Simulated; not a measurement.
Reactions of C3H7NO (`NCC1CO1`).

Program: an electronic-structure code. Geometries: PBE0-D4/def2-TZVP. ΔE: electronic, gas phase. CCSD(T)/CBS adds triple-zeta CCSD(T) − MP2 to the extrapolated MP2 energy (def2 sets, frozen cores). This one scheme is used for every species. Each species was taken in one conformer, which may not be the lowest.

(1) Order these by ΔE at CCSD(T)/CBS, lowest first. (Estimate.)
A. `NCC1CO1` + H₂S → `SC1CO1` + CH₃NH₂
B. `NCC1CO1` + `SS` → `SSC1CO1` + CH₃NH₂
C. `NCC1CO1` + `N#CO` → `N#COCN` + `C1CO1`
D. `NCC1CO1` + HCl → `ClCC1CO1` + NH₃

Largest T1 diagnostic: 0.014, for `N#CO`.

Answers

(1) D (-15.1 kJ/mol), B (+6.8 kJ/mol), C (+17.0 kJ/mol), A (+27.5 kJ/mol).

Wall-clock times of runs on species here: PBE0-D4/def2-TZVP vibrational analysis (10 runs), 1.5 s to 4.3 min each. They ran on 2 to 4 threads of various AMD EPYC and Arm Neoverse processors (where recorded). Some shared hosts; development build.
